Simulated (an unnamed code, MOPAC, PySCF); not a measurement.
Quantity: vertical ionisation energy (energy after one electron is removed minus that of the parent at the parent's geometry), in eV, for 12 gas-phase cases. Each level is set beside frozen-core CCSD(T)/cc-pVTZ (unnamed code) at the same geometry; that level has limits of its own, so these are differences and not errors against nature. The cases were drawn at random from main-group species without core potentials whose T1 diagnostic is under 0.02 (0.04 for open shells) and whose DFT solution showed no instability where it was tested. HF, MP2 and DFT values come from PySCF or the unnamed code, semi-empirical ones (differences of heats of formation) from MOPAC.

| case | reference level | PBE-D3(BJ)/def2-TZVP |
|---|---|---|
| `FB(F)S` (F–B–S–H torsion 0°) | 11.00 | 10.92 |
| `[CH3][Al]([CH3])[F]` | 10.32 | 9.75 |
| `[SiH3][Al]([Cl])[Cl]` | 10.42 | 9.92 |
| `[SiH4]` | 12.78 | 12.14 |
| `[SiH4]` | 12.78 | 12.13 |
| `C` | 14.35 | 13.95 |
| `[SiH3]B([SiH3])Br` | 9.45 | 8.99 |
| `B1CC1` | 9.95 | 9.78 |
| `C#CO[SiH3]` | 9.85 | 9.51 |
| `B=O` | 13.58 | 13.78 |
| `CB(C)[SiH3]` | 9.81 | 9.34 |
| `[F][Al]([F])[Br]` | 11.82 | 11.55 |

Problem. How far do PBE and the other levels lie from the reference level over this set, and where does PBE do worst and best?

Solution. 
```json
[
 {"level": "B3LYP-D3(BJ)/def2-TZVP", "cases": "4", "mean signed difference": "+0.036", "mean absolute difference": "0.050", "largest": "+0.062"},
 {"level": "PBE-D3(BJ)/def2-TZVP", "cases": "12", "mean signed difference": "-0.363", "mean absolute difference": "0.397", "largest": "-0.65"},
 {"level": "frozen-core MP2/cc-pVTZ", "cases": "12", "mean signed difference": "+0.082", "mean absolute difference": "0.082", "largest": "+0.293"},
 {"level": "B3LYP/6-31G*", "cases": "12", "mean signed difference": "-0.226", "mean absolute difference": "0.226", "largest": "-0.46"},
 {"level": "PBE/6-31G*", "cases": "12", "mean signed difference": "-0.45", "mean absolute difference": "0.46", "largest": "-0.76"},
 {"level": "SVWN5/6-31G*", "cases": "10", "mean signed difference": "-0.235", "mean absolute difference": "0.340", "largest": "-0.61"},
 {"level": "minus the HOMO energy of AM1", "cases": "12", "mean signed difference": "-0.144", "mean absolute difference": "0.341", "largest": "-0.93"},
 {"level": "minus the HOMO energy of B3LYP-D3(BJ)/def2-TZVP", "cases": "4", "mean signed difference": "-2.95", "mean absolute difference": "2.95", "largest": "-3.41"},
 {"level": "minus the HOMO energy of B3LYP/6-31G*", "cases": "12", "mean signed difference": "-3.02", "mean absolute difference": "3.02", "largest": "-3.75"},
 {"level": "minus the HOMO energy of HF/3-21G", "cases": "12", "mean signed difference": "+0.48", "mean absolute difference": "0.48", "largest": "+0.80"},
 {"level": "minus the HOMO energy of HF/6-31G*", "cases": "12", "mean signed difference": "+0.44", "mean absolute difference": "0.44", "largest": "+0.67"},
 {"level": "minus the HOMO energy of HF/STO-3G", "cases": "12", "mean signed difference": "-1.76", "mean absolute difference": "1.76", "largest": "-3.46"},
 {"level": "minus the HOMO energy of PBE-D3(BJ)/def2-TZVP", "cases": "12", "mean signed difference": "-3.91", "mean absolute difference": "3.91", "largest": "-4.91"},
 {"level": "minus the HOMO energy of PM3", "cases": "12", "mean signed difference": "-0.007", "mean absolute difference": "0.67", "largest": "+1.35"},
 {"level": "minus the HOMO energy of PM6", "cases": "12", "mean signed difference": "-0.384", "mean absolute difference": "0.63", "largest": "-1.02"},
 {"level": "minus the HOMO energy of PM7", "cases": "12", "mean signed difference": "-0.166", "mean absolute difference": "0.48", "largest": "-1.14"},
 {"level": "minus the HOMO energy of SVWN5/6-31G*", "cases": "12", "mean signed difference": "-4.03", "mean absolute difference": "4.03", "largest": "-5.09"},
 {"level": "HF/6-31G*", "cases": "12", "mean signed difference": "-0.70", "mean absolute difference": "0.70", "largest": "-1.23"},
 {"level": "HF/cc-pVTZ", "cases": "12", "mean signed difference": "-0.93", "mean absolute difference": "0.93", "largest": "-2.06"}
]
```
PBE-D3(BJ)/def2-TZVP lies farthest off for `[SiH4]` (-0.65 eV); `[SiH4]` (-0.65 eV); `[CH3][Al]([CH3])[F]` (-0.57 eV). It lies closest for `FB(F)S` (F–B–S–H torsion 0°) (-0.075 eV); `B1CC1` (-0.168 eV); `B=O` (+0.206 eV).
